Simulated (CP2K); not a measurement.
# BN2H5 (SMILES NBN): HF/STO-3G

What is the vertical electron affinity of BN2H5 at HF/STO-3G? 

The results are computed with CP2K 2026.2.

1 further run of the same task is left out (set aside as unsound or not needed).

## Step 1: The molecule

The species is BN2H5 (8 atoms), meant as a singlet with charge 0. SMILES: `NBN`. Geometry: relaxed at PBE0-D4/def2-TZVP.

Bond lengths: N1–B2 1.409 Å, B2–N3 1.409 Å, N1–H4 1.005 Å, N1–H5 1.002 Å, B2–H6 1.200 Å, N3–H7 1.003 Å, N3–H8 1.005 Å. Angles: N1–B2–N3 122.9°, N1–B2–H6 118.5°, N3–B2–H6 118.5°, B2–N1–H4 124.5°, B2–N1–H5 121.9°, B2–N3–H7 121.9°, B2–N3–H8 124.5°, H4–N1–H5 113.6°, H7–N3–H8 113.6°.

## Step 2: The energy at HF/STO-3G

File run.inp:

```
&GLOBAL
  PROJECT run
  RUN_TYPE ENERGY
  PRINT_LEVEL MEDIUM
&END
&FORCE_EVAL
  METHOD QS
  &DFT
    BASIS_SET_FILE_NAME ./sto_3g.basis
    POTENTIAL_FILE_NAME POTENTIAL
    # Quickstep
    &QS
      METHOD GAPW
      EPS_DEFAULT 1.0E-10
    &END
    # real-space grids
    &MGRID
      CUTOFF 280
      REL_CUTOFF 50
      NGRIDS 4
    &END
    &POISSON
      PERIODIC NONE
      POISSON_SOLVER WAVELET
    &END
    &SCF
      SCF_GUESS ATOMIC
      EPS_SCF 1.0E-07
      MAX_SCF 150
      ADDED_MOS 3
      &DIAGONALIZATION
        ALGORITHM STANDARD
      &END
      &MIXING
        METHOD DIRECT_P_MIXING
        ALPHA 0.4
      &END
    &END
    &XC
      &XC_FUNCTIONAL NONE
      &END
      &HF
        FRACTION 1
        &SCREENING
          EPS_SCHWARZ 1.0E-10
        &END
        &MEMORY
          MAX_MEMORY 1050
        &END
      &END
    &END
    # extra output
    &PRINT
      &MOMENTS
        PERIODIC F
        REFERENCE COM
        MAX_MOMENT 1
      &END
      &MO ON
        ENERGIES T
        OCCUPATION_NUMBERS T
        NDIGITS 6
        &EACH
          QS_SCF 0
        &END
        ADD_LAST NUMERIC
      &END
      &LOWDIN ON
      &END
      &HIRSHFELD OFF
      &END
      &MO_MOLDEN ON
        NDIGITS 8
      &END
    &END
  &END
  &SUBSYS
    # box in angstrom
    &CELL
      ABC 13.1 13.1 13.1
      PERIODIC NONE
    &END
    &COORD
      UNIT bohr
      N     -1.8349241     0.9760435    -1.0981199
      B      0.3669848     0.7305681     0.3788901
      N      1.6028657    -1.5971965     0.7585361
      H     -2.6962612    -0.4620380    -1.9906375
      H     -2.6907810     2.6473173    -1.3486975
      H      1.2277551     2.5862792     1.3568234
      H      3.1685038    -1.7381701     1.8158378
      H      1.0299007    -3.2508959     0.0219208
    &END
    &TOPOLOGY
      &CENTER_COORDINATES
      &END
    &END
    &KIND N
      BASIS_SET STO-3G
      POTENTIAL ALL
      LEBEDEV_GRID 194
      RADIAL_GRID 100
    &END
    &KIND B
      BASIS_SET STO-3G
      POTENTIAL ALL
      LEBEDEV_GRID 194
      RADIAL_GRID 100
    &END
    &KIND H
      BASIS_SET STO-3G
      POTENTIAL ALL
      LEBEDEV_GRID 194
      RADIAL_GRID 100
    &END
  &END
&END
```

The run is started by

```console
$ OMP_NUM_THREADS=1 cp2k.psmp -i run.inp > run.out 2>&1
```

Output:

```text
CP2K| version string:                                       CP2K version 2026.2
[...]
 GLOBAL| Method name                                                        CP2K
[...]
 GLOBAL| Run type                                                         ENERGY
[...]
 DFT| Spin restricted Kohn-Sham (RKS) calculation                            RKS
 DFT| Multiplicity                                                             1
[...]
 DFT| Charge                                                                   0
[...]
 QS| Method:                                                                GAPW
[...]
 QS| Density cutoff [a.u.]:                                                140.0
[...]
 QS| Relative density cutoff [a.u.]:                                        25.0
[...]
                             - Atoms:                                          8
[...]
                             - Spherical basis functions:                     20
[...]
 Number of electrons:                                                         24
[...]
     1 P_Mix/Diag. 0.40E+00    1.8     1.52051541      -134.4725456476 -1.34E+02
[...]
    15 DIIS/Diag.  0.12E-06    1.2     0.00000010      -134.8353281040 -1.25E-12
  *** SCF run converged in    15 steps ***
[...]
  Overlap energy of the core charge distribution:               0.00001424102568
  Self energy of the core charge distribution:               -118.90386108952306
  Core Hamiltonian energy:                                    -16.74740752957654
  Hartree energy:                                              44.67770841559525
  Exchange-correlation energy:                                  0.00000000000000
  Hartree-Fock Exchange energy:                               -19.12663900311212
[...]
                     Mulliken Population Analysis
 #  Atom  Element  Kind  Atomic population                           Net charge
       1     N        1          7.516361                             -0.516361
       2     B        2          4.572684                              0.427316
       3     N        1          7.516384                             -0.516384
       4     H        3          0.828235                              0.171765
       5     H        3          0.819827                              0.180173
       6     H        3          1.098480                             -0.098480
       7     H        3          0.819840                              0.180160
       8     H        3          0.828189                              0.171811
 # Total charge                             24.000000                 -0.000000
[...]
  Dipole moment [Debye]
    X= -0.4431030E+00 Y= -0.9551286E+00 Z= -0.5029403E+00  Total=      1.1668590
 ENERGY| Total FORCE_EVAL ( QS ) energy [hartree]           -134.835328104013712
[...]
```

Run time: 20 s. Hardware: 1 thread of Arm Neoverse V1, shared host; peak memory 0.86 GiB.

## Step 3: The doublet anion, same level

File mol.inp:

```
&GLOBAL
   PROJECT_NAME mol
   RUN_TYPE ENERGY
   PRINT_LEVEL MEDIUM
&END GLOBAL

&FORCE_EVAL
   METHOD Quickstep
   &DFT
      BASIS_SET_FILE_NAME ./sto_3g.basis
      POTENTIAL_FILE_NAME POTENTIAL
      CHARGE -1
      MULTIPLICITY 2
      UNRESTRICTED_KOHN_SHAM T
      &QS
         METHOD GAPW
         EPS_DEFAULT 1.0E-10
      &END QS
      &MGRID
         CUTOFF 280
         REL_CUTOFF 50
         NGRIDS 4
      &END MGRID
      &POISSON
         PERIODIC NONE
         POISSON_SOLVER WAVELET
      &END POISSON
      &SCF
         SCF_GUESS ATOMIC
         EPS_SCF 1.0E-06
         MAX_SCF 50
         &OT ON
            MINIMIZER DIIS
            PRECONDITIONER FULL_ALL
         &END OT
         &OUTER_SCF
            EPS_SCF 1.0E-06
            MAX_SCF 5
         &END OUTER_SCF
      &END SCF
      &XC
         &XC_FUNCTIONAL NONE
         &END XC_FUNCTIONAL
         &HF
            FRACTION 1
            &SCREENING
               EPS_SCHWARZ 1.0E-10
               SCREEN_ON_INITIAL_P F
            &END SCREENING
            &INTERACTION_POTENTIAL
               POTENTIAL_TYPE COULOMB
            &END INTERACTION_POTENTIAL
            &MEMORY
               MAX_MEMORY 1050
            &END MEMORY
         &END HF
      &END XC
      &PRINT
         &MOMENTS
            PERIODIC F
            REFERENCE COM
            MAX_MOMENT 1
         &END MOMENTS
         &MO_CUBES
            NLUMO 1
            NHOMO -1
            WRITE_CUBE F
         &END MO_CUBES
         &LOWDIN ON
         &END LOWDIN
         &HIRSHFELD OFF
         &END HIRSHFELD
         &MO_MOLDEN ON
            NDIGITS 8
            NLUMO 1
         &END MO_MOLDEN
      &END PRINT
   &END DFT
   &SUBSYS
      &CELL
         ABC [angstrom] 13.1 13.1 13.1
         PERIODIC NONE
      &END CELL
      &COORD
         N      5.454050     7.226200     6.015150
         B      6.619250     7.096300     6.796750
         N      7.273250     5.864500     6.997650
         H      4.998250     6.465200     5.542850
         H      5.001150     8.110600     5.882550
         H      7.074750     8.078300     7.314250
         H      8.101750     5.789900     7.557150
         H      6.970050     4.989400     6.607850
      &END COORD
      &KIND N
         BASIS_SET STO-3G
         POTENTIAL ALL
         LEBEDEV_GRID 194
         RADIAL_GRID 100
      &END KIND
      &KIND B
         BASIS_SET STO-3G
         POTENTIAL ALL
         LEBEDEV_GRID 194
         RADIAL_GRID 100
      &END KIND
      &KIND H
         BASIS_SET STO-3G
         POTENTIAL ALL
         LEBEDEV_GRID 194
         RADIAL_GRID 100
      &END KIND
   &END SUBSYS
&END FORCE_EVAL
```

The run is started by

```console
$ OMP_NUM_THREADS=1 cp2k.psmp -i mol.inp -o mol.out
```

Output:

```text
CP2K| version string:                                       CP2K version 2026.2
[...]
 GLOBAL| Method name                                                        CP2K
[...]
 GLOBAL| Run type                                                         ENERGY
[...]
 DFT| Spin unrestricted (spin-polarized) Kohn-Sham calculation               UKS
 DFT| Multiplicity                                                             2
[...]
 DFT| Charge                                                                  -1
[...]
 QS| Method:                                                                GAPW
[...]
 QS| Density cutoff [a.u.]:                                                140.0
[...]
 QS| Relative density cutoff [a.u.]:                                        25.0
[...]
                             - Atoms:                                          8
[...]
                             - Spherical basis functions:                     20
[...]
 Number of electrons:                                                         13
[...]
     1 OT DIIS     0.15E+00    2.1     0.26476291      -125.7986359841 -1.26E+02
[...]
    42 OT DIIS     0.15E+00    1.6     0.00000084      -134.4770674673 -2.44E-10
  *** SCF run converged in    42 steps ***
[...]
  Overlap energy of the core charge distribution:               0.00001424102813
  Self energy of the core charge distribution:               -118.90386108952306
  Core Hamiltonian energy:                                    -15.42659113909517
  Hartree energy:                                              44.10821394107913
  Exchange-correlation energy:                                  0.00000000000000
  Hartree-Fock Exchange energy:                               -19.64188315883053
[...]
                     Mulliken Population Analysis
 #  Atom  Element  Kind  Atomic population (alpha,beta) Net charge  Spin moment
       1     N        1         3.787004     3.750756    -0.537760     0.036249
       2     B        2         3.012689     1.961508     0.025803     1.051182
       3     N        1         3.787019     3.750766    -0.537785     0.036252
       4     H        3         0.461540     0.470010     0.068450    -0.008470
       5     H        3         0.457112     0.466641     0.076248    -0.009529
       6     H        3         0.576006     0.663685    -0.239692    -0.087679
       7     H        3         0.457125     0.466650     0.076226    -0.009525
       8     H        3         0.461505     0.469985     0.068510    -0.008479
 # Total charge and spin       13.000000    12.000000    -1.000000     1.000000
[...]
  Dipole moment [Debye]
    X= -0.9372688E+00 Y= -0.2020202E+01 Z= -0.1064159E+01  Total=      2.4682228
[...]
 HOMO - LUMO gap [eV] :   23.117898
 ENERGY| Total FORCE_EVAL ( QS ) energy [hartree]           -134.477067467287583
[...]
```

It took 72 s on 1 thread of Arm Neoverse V1, shared host; peak memory 0.91 GiB.

## Step 4: What came out

Level: HF/STO-3G.

| quantity | value |
| --- | --- |
| singlet BN2H5: total energy | -134.83533 Eh |
| singlet BN2H5: dipole moment | 1.17 D |
| singlet BN2H5: HOMO energy | -8.12 eV |
| singlet BN2H5: LUMO energy | 10.92 eV |
| singlet BN2H5: HOMO–LUMO gap | 19.04 eV |
| doublet anion: total energy | -134.47707 Eh |
| doublet anion: HOMO energy (highest over α and β) | 8.66 eV |
| doublet anion: LUMO energy (lowest over α and β) | 23.41 eV |
| doublet anion: ⟨S²⟩ | 0.758 |
| vertical electron affinity (to the doublet anion) | -9.749 eV |

In words: The anion lies 9.75 eV (225 kcal/mol) above the neutral: the electron isn't bound at this level, and such a value depends on the basis. Without diffuse functions anions come out too high. Hartree–Fock misses the correlation that binds many anions. In a minimal basis such a difference can be off by several eV, whatever the method. The HOMO (doublet anion) lies at positive energy, 8.66 eV: the electron is unbound at this level or held by a compact basis; values depend on the basis.
